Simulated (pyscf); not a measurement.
Concerted two-bond exchange: H₃Si–GeH₂• (SMILES [SiH3][GeH2]) + HCl (SMILES Cl) → SiH₃• (SMILES [SiH3]) + Cl–GeH₃ (SMILES [Cl][GeH3])

Gas phase, doublet surface, charge 0. Bonds broken: Si1–Ge2, H8–Cl9. Bonds formed: Ge2–H8, Ge2–Cl9. Optimised with ωB97X-D3(BJ)/def2-SVP in PySCF.

Transition state (Å):

```xyz
9

Si    -1.2575    -1.3453     0.0045
Ge    -0.3028     0.8934    -0.1981
H     -0.6649    -2.2043    -1.0584
H     -2.7316    -1.2430    -0.1831
H     -0.9466    -1.9049     1.3534
H     -0.9876     1.6951     0.9043
H      1.1983     0.6800    -0.0307
H     -0.9235     0.8913    -1.6501
Cl     0.0269     2.9213    -1.6218
```

One imaginary mode, 495i cm⁻¹; descent along it reached the two sides named.

```tsv
bond	change	reactant side (Å)	saddle	product side
Si1–Ge2	breaks	2.364	2.442	3.4
H8–Cl9	breaks	1.292	2.242	3.0
Ge2–H8	forms	2.7	1.579	1.531
Ge2–Cl9	forms	3.8	2.500	2.172
```

Electronic energies relative to the separated reactants (kJ/mol):

```
level                   barrier  reaction energy  reverse barrier
----------------------  -------  ---------------  ---------------
ωB97X-D3(BJ)/def2-TZVP     60.2            -11.2             71.5
PBE/def2-TZVP              39.5            -12.4             51.8
r²SCAN/def2-TZVP           45.5            -19.6             65.2
B3LYP-D3(BJ)/def2-TZVP     49.6            -17.0             66.6
PBE0-D3(BJ)/def2-TZVP      51.5            -14.2             65.6
M06-2X/def2-TZVP           71.6            -23.8             95.5
ωB97M-D3(BJ)/def2-TZVP     75.1            -12.2             87.4
HF/def2-TZVP              131.2            -41.5            172.7
```

With ωB97M-D3(BJ)/def2-TZVP energies and thermal terms (ideal gas, 1 atm, RRHO with modes under 100 cm⁻¹ raised to 100, one conformer, R ln 2 for chiral ones without a mode under 150 cm⁻¹), in kJ/mol:

```tsv
T (K)	ΔH‡	ΔG‡	ΔH	ΔG
298	74.2	115.7	-13.3	-10.2
600	73.9	158.0	-16.2	-5.9
900	75.0	199.8	-17.9	-0.4
1200	76.6	241.2	-19.2	+5.7
```

This saddle turned up in a search for another step; its sides and bond changes are read from the two ends of the descent. This is the saddle that the search found; another between the same sides may lie lower. Elements up to Kr have no core potential and no relativistic terms here.
